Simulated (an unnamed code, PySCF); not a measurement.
Stretching the C1–N2 bond in CHN (SMILES C#N) (multiplicity 1 held, fragments rigid). Energies count from the point at 1.146 Å.
Geometry at that point (charge 0, multiplicity 1):
```xyz
3

C      0.0000     0.0000    -0.4969
N      0.0000     0.0000     0.6493
H      0.0000     0.0000    -1.5636
```

Unrestricted levels (U-) break spin symmetry where that is lower. Active spaces are followed from a long bond inwards. Curves can end on different states.

Correlated levels freeze the cores. Rows in 6-31G* carry no dispersion term and start afresh at each structure (6-31G* with six Cartesian d functions).

Run with the unnamed code; PySCF for 6-31G* rows.

What is the computed energy at R = 3.668 Å (R-HF/6-31G*)?

391.9 kcal/mol

Predict the energy at R = 3.668 Å from U-r2SCAN/cc-pVTZ.

232.4 kcal/mol

Give the energy at R = 3.668 Å at the level FIC-MRCISD+Q on CASSCF(6,6)/cc-pVTZ.

234.9 kcal/mol

Doubts at one or more of the structures used: a restricted determinant that unrestricted orbitals would lower (R-HF/6-31G*); a spin-contaminated determinant (U-r2SCAN/cc-pVTZ).
